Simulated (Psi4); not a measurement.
# C3H3N (SMILES [H]/N=C/C#C) at 5 levels

We compute a comparison of 5 runs (PBE/def2-SVPD, SVWN5/def2-SVPD, TPSS/def2-SVPD, r2SCAN/def2-SVPD, revPBE/def2-SVPD) of C3H3N. 

The results are computed with Psi4 1.11.

1 further run of the same task is left out (set aside as unsound or not needed).

## 1. The molecule

C3H3N has 7 atoms, charge 0, and is taken as a singlet. SMILES: `[H]/N=C/C#C`. One bond was lengthened or shortened from a relaxed shape.

Bond lengths: N2–C3 1.269 Å, C3–C4 1.429 Å, C4–C5 1.201 Å, H1–N2 1.019 Å, C3–H6 1.096 Å, C5–H7 1.224 Å. Angles: N2–C3–C4 121.8°, C3–C4–C5 176.6°, N2–C3–H6 123.7°, C4–C3–H6 114.5°, H1–N2–C3 110.0°, C4–C5–H7 178.7°.

## 2. Energy and gradient at PBE/def2-SVPD (run 1)

File calc.in:

```
memory 1600 MB

molecule molecule1 {
  0 1
  H
  N 1 R2
  C 2 R3 1 A3
  C 3 R4 2 A4 1 D4
  C 4 R5 2 A5 1 D5
  H 3 R6 2 A6 1 D6
  H 5 R7 6 A7 3 D7

  R2 = 1.019391
  R3 = 1.268702
  A3 = 109.9768
  R4 = 1.428603
  A4 = 121.76474
  D4 = 179.99907
  R5 = 1.20138
  A5 = 156.22317
  D5 = 179.99244
  R6 = 1.096137
  A6 = 123.74976
  D6 = -0.00017
  R7 = 1.2245
  A7 = 161.10193
  D7 = -179.99554
  symmetry c1
  no_reorient
  no_com
}

set basis def2-SVPD
set puream true
set e_convergence 1e-09
set d_convergence 1e-08
set scf_type pk
set dft_radial_points 99
set dft_spherical_points 590

e_tot, wfn = gradient("pbe", return_wfn=True)
```

Started as:

```bash
$ psi4 -i calc.in -o calc.out -n 1
```

calc.out:

```text
[...]
  Running in c1 symmetry.
[...]
  Nuclear repulsion =   89.902353542791587
[...]
  Multiplicity = 1
[...]
  Nalpha       = 14
  Nbeta        = 14
[...]
    Number of basis functions: 104
[...]
   @RKS iter   1:  -170.07350846628236   -1.76905e-01   7.61190e-03 DIIS/ADIIS
[...]
   @RKS iter  12:  -170.43198954645584   -3.15481e-12   4.92737e-09 DIIS
[...]
    Orbital Energies [Eh]
    ---------------------
    Doubly Occupied:
       1A    -14.001719     2A     -9.969354     3A     -9.929350
       4A     -9.915690     5A     -0.839219     6A     -0.695187
       7A     -0.597478     8A     -0.475245     9A     -0.457233
      10A     -0.416304    11A     -0.342666    12A     -0.267148
      13A     -0.258700    14A     -0.239844
[...]
  @RKS Final Energy:  -170.43198954645584
   => Energetics <=
    Nuclear Repulsion Energy =             89.9023535427915874
    One-Electron Energy =                -406.7633465402571460
    Two-Electron Energy =                 170.3163149107382992
    DFT Exchange-Correlation Energy =     -23.8873114597285472
    Empirical Dispersion Energy =           0.0000000000000000
    VV10 Nonlocal Energy =                  0.0000000000000000
    Total Energy =                       -170.4319895464558385
[...]
 Multipole Moments:
 ------------------------------------------------------------------------------------
     Multipole            Electronic (a.u.)      Nuclear  (a.u.)        Total (a.u.)
 ------------------------------------------------------------------------------------
 L = 1.  Multiply by 2.5417464519 to convert [e a0] to [Debye]
 Dipole X            :         -0.0000425            0.0000705            0.0000280
 Dipole Y            :          0.1022570           -0.8419793           -0.7397222
 Dipole Z            :          0.6357135           -0.7385526           -0.1028392
 Magnitude           :                                                    0.7468366
[...]
  -Total Gradient:
     Atom            X                  Y                   Z
    ------   -----------------  -----------------  -----------------
       1        0.000000265823    -0.001815049648     0.009848552227
       2        0.000000050255    -0.022876071380     0.002058563447
       3        0.000000318974     0.012355526117    -0.011636600886
       4        0.000000942067    -0.010349407817     0.040304521736
       5       -0.000006368014     0.030720127667    -0.118140173697
       6        0.000000207565     0.009616512510     0.007108317795
       7        0.000004583168    -0.017652181647     0.070456824848
[...]
```

Run time: 32 s. Hardware: 1 thread of Intel Xeon at 2.70GHz, shared host; peak memory 0.66 GiB.

## 3. Energy and gradient at SVWN5/def2-SVPD (run 2)

File c3h3n.py:

```python
import psi4

psi4.set_memory('1600 MB')
psi4.set_num_threads(1)
psi4.set_output_file('c3h3n.out', False)

geom = psi4.geometry("""
0 1
H      0.931145    -2.119601     1.284426
N      0.192335    -1.634101     0.776876
C      0.586045    -0.475641     0.441366
C     -0.254245     0.423419    -0.284244
C     -0.906875     1.227559    -0.893134
H      1.580675    -0.078921     0.675546
H     -1.592480     2.029580    -1.514510
units angstrom
symmetry c1
no_reorient
no_com
""")

psi4.set_options({
    'basis': 'def2-SVPD',
    'puream': True,
    'e_convergence': 1e-09,
    'd_convergence': 1e-08,
    'scf_type': 'pk',
    'dft_radial_points': 99,
    'dft_spherical_points': 590,
})

energy_value, wavefunction = psi4.gradient("scf", dft_functional={"name": "SVWN5", "x_functionals": {"LDA_X": {}}, "c_functionals": {"LDA_C_VWN": {}}}, molecule=geom, return_wfn=True)
psi4.oeprop(wavefunction, "WIBERG_LOWDIN_INDICES", "LOWDIN_CHARGES", "MULLIKEN_CHARGES", title="SCF")
print('gradient / Eh bohr^-1')
print(energy_value.np.round(6))
print(f'energy = {wavefunction.energy():.10f} Eh')
```

Started as:

```bash
$ python c3h3n.py
```

c3h3n.out:

```text
[...]
  Running in c1 symmetry.
[...]
  Nuclear repulsion =   89.902363189532849
[...]
  Multiplicity = 1
[...]
  Nalpha       = 14
  Nbeta        = 14
[...]
    Number of basis functions: 104
[...]
   @RKS iter   1:  -168.74342696227575   -1.20720e-01   7.89124e-03 DIIS/ADIIS
[...]
   @RKS iter  12:  -169.12754315619173   -7.61702e-12   7.07542e-09 DIIS
[...]
    Orbital Energies [Eh]
    ---------------------
    Doubly Occupied:
       1A    -13.873109     2A     -9.862100     3A     -9.823835
       4A     -9.811109     5A     -0.836285     6A     -0.692299
       7A     -0.597235     8A     -0.479180     9A     -0.457729
      10A     -0.420304    11A     -0.350550    12A     -0.273650
      13A     -0.265968    14A     -0.242219
[...]
  @RKS Final Energy:  -169.12754315619173
   => Energetics <=
    Nuclear Repulsion Energy =             89.9023631895328492
    One-Electron Energy =                -406.6812696173601580
    Two-Electron Energy =                 170.1896598112015511
    DFT Exchange-Correlation Energy =     -22.5382965395659411
    Empirical Dispersion Energy =           0.0000000000000000
    VV10 Nonlocal Energy =                  0.0000000000000000
    Total Energy =                       -169.1275431561917344
[...]
 Multipole Moments:
 ------------------------------------------------------------------------------------
     Multipole            Electronic (a.u.)      Nuclear  (a.u.)        Total (a.u.)
 ------------------------------------------------------------------------------------
 L = 1.  Multiply by 2.5417464519 to convert [e a0] to [Debye]
 Dipole X            :          2.7679133           -2.2388814            0.5290320
 Dipole Y            :          9.1714401           -8.6088874            0.5625527
 Dipole Z            :         -2.7990106            2.7732147           -0.0257959
 Magnitude           :                                                    0.7726615
[...]
  -Total Gradient:
     Atom            X                  Y                   Z
    ------   -----------------  -----------------  -----------------
       1       -0.006611008048     0.007174206356    -0.005751990182
       2        0.008353553834     0.005919982610     0.000860075257
       3        0.012780274027    -0.009617145070     0.009300672100
       4       -0.024682872205     0.028965811779    -0.022407349860
       5        0.062062542679    -0.074109385740     0.056892503004
       6       -0.012348675892    -0.004712010533    -0.002998870408
       7       -0.039553100512     0.046380705991    -0.035895675880
[...]
```

The script printed:

```text
gradient / Eh bohr^-1
[[-0.006611  0.007174 -0.005752]
 [ 0.008354  0.00592   0.00086 ]
 [ 0.01278  -0.009617  0.009301]
 [-0.024683  0.028966 -0.022407]
 [ 0.062063 -0.074109  0.056893]
 [-0.012349 -0.004712 -0.002999]
 [-0.039553  0.046381 -0.035896]]
energy = -169.1275431562 Eh
```

Run time: 22 s. Hardware: 1 thread of Intel Xeon at 2.70GHz, shared host; peak memory 0.58 GiB.

Runs 3 to 4 aren't shown in full; the table further down has their settings and results.

## 4. The energy at revPBE/def2-SVPD (run 5)

File c3h3n.json:

```json
{
  "schema_name": "qcschema_input",
  "schema_version": 1,
  "molecule": {
    "schema_name": "qcschema_molecule",
    "schema_version": 2,
    "symbols": ["H", "N", "C", "C", "C", "H", "H"],
    "geometry": [1.75960903, -4.00546538, 2.42721337, 0.36346047, -3.08800335, 1.46808287, 1.10746455, -0.89883122, 0.83406086, -0.48045342, 0.80014595, -0.53714331, -1.71374538, 2.31975031, -1.68777865, 2.98704284, -0.14913908, 1.27659692, -3.00935106, 3.83535035, -2.86200911],
    "molecular_charge": 0,
    "molecular_multiplicity": 1,
    "fix_symmetry": "c1",
    "fix_com": true,
    "fix_orientation": true
  },
  "driver": "energy",
  "model": {
    "method": "revpbe",
    "basis": "def2-SVPD"
  },
  "keywords": {
    "reference": "rks",
    "puream": true,
    "e_convergence": 1e-09,
    "d_convergence": 1e-08,
    "scf_type": "pk",
    "dft_radial_points": 99,
    "dft_spherical_points": 590
  }
}
```

Started as:

```bash
$ psi4 --qcschema c3h3n.json -n 1 --memory 1600MB
```

stdout:

```text
[...]
  Running in c1 symmetry.
[...]
  Nuclear repulsion =   89.902363231113881
[...]
  Multiplicity = 1
[...]
  Nalpha       = 14
  Nbeta        = 14
[...]
    Number of basis functions: 104
[...]
   @RKS iter   1:  -170.26146814603152   -1.98636e-01   7.44889e-03 DIIS/ADIIS
[...]
   @RKS iter  12:  -170.60495806035269   -2.92744e-12   4.56294e-09 DIIS
[...]
    Orbital Energies [Eh]
    ---------------------
    Doubly Occupied:
       1A    -14.012382     2A     -9.979168     3A     -9.938766
       4A     -9.924647     5A     -0.839205     6A     -0.695095
       7A     -0.596810     8A     -0.473652     9A     -0.456438
      10A     -0.414562    11A     -0.339991    12A     -0.264776
      13A     -0.256173    14A     -0.238563
[...]
  @RKS Final Energy:  -170.60495806035269
   => Energetics <=
    Nuclear Repulsion Energy =             89.9023632311138812
    One-Electron Energy =                -406.7615026420131699
    Two-Electron Energy =                 170.3224424327079873
    DFT Exchange-Correlation Energy =     -24.0682610821614063
    Empirical Dispersion Energy =           0.0000000000000000
    VV10 Nonlocal Energy =                  0.0000000000000000
    Total Energy =                       -170.6049580603526863
[...]
 Multipole Moments:
 ------------------------------------------------------------------------------------
     Multipole            Electronic (a.u.)      Nuclear  (a.u.)        Total (a.u.)
 ------------------------------------------------------------------------------------
 L = 1.  Multiply by 2.5417464519 to convert [e a0] to [Debye]
 Dipole X            :          2.7482355           -2.2388814            0.5093541
 Dipole Y            :          9.1437986           -8.6088873            0.5349113
 Dipole Z            :         -2.7951788            2.7732147           -0.0219641
 Magnitude           :                                                    0.7389547
[...]
```

The result, in JSON:

```text
{
 "driver": "energy",
 "model": {
  "method": "revpbe",
  "basis": "def2-SVPD"
 },
 "success": true,
 "return_result": -170.6049580603527,
 "properties": {
  "calcinfo_nbasis": 104,
  "calcinfo_nmo": 104,
  "calcinfo_nalpha": 14,
  "calcinfo_nbeta": 14,
  "calcinfo_natom": 7,
  "nuclear_repulsion_energy": 89.90236323111388,
  "return_energy": -170.6049580603527,
  "scf_one_electron_energy": -406.76150264201317,
  "scf_two_electron_energy": 170.322442432708,
  "scf_xc_energy": -24.068261082161406,
  "scf_dipole_moment": [0.5093540635468385, 0.5349112567132845, -0.021964087176160163],
  "scf_total_energy": -170.6049580603527,
  "scf_iterations": 12
 }
}
```

Run time: 25 s. Hardware: 1 thread of Intel Xeon at 2.70GHz, shared host; peak memory 0.66 GiB.

## 5. Overview of the runs

| run | level | task | energy (Eh) | dipole moment (D) | HOMO energy (eV) | LUMO energy (eV) | wall time |
| --- | --- | --- | --- | --- | --- | --- | --- |
| 1 | PBE/def2-SVPD | gradient | -170.431990 | 1.90 | -6.53 | -2.52 | 32 s |
| 2 | SVWN5/def2-SVPD | gradient | -169.127543 | 1.96 | -6.59 | -2.76 | 22 s |
| 3 | TPSS/def2-SVPD | gradient | -170.675810 | 1.91 | -6.66 | -2.33 | 68 s |
| 4 | r2SCAN/def2-SVPD | gradient | -170.535087 | 1.95 | -6.88 | -2.36 | 62 s |
| 5 | revPBE/def2-SVPD | energy | -170.604958 | 1.88 | -6.49 | -2.43 | 25 s |

## 6. Outcome

| quantity | value |
| --- | --- |
| run 5: total energy | -170.60496 Eh |
| run 5: dipole moment | 1.88 D |
| run 5: HOMO energy | -6.49 eV |
| run 5: LUMO energy | -2.43 eV |
| run 5: HOMO–LUMO gap | 4.06 eV |

**Reading.** The dipole moment (its size) runs from 1.88 D (revPBE/def2-SVPD) to 1.96 D (SVWN5/def2-SVPD). The HOMO–LUMO gap runs from 3.83 eV (SVWN5/def2-SVPD) to 4.52 eV (r2SCAN/def2-SVPD). Totals of different functionals can't be ranked against each other. All runs together took 3.5 min, the longest 68 s.
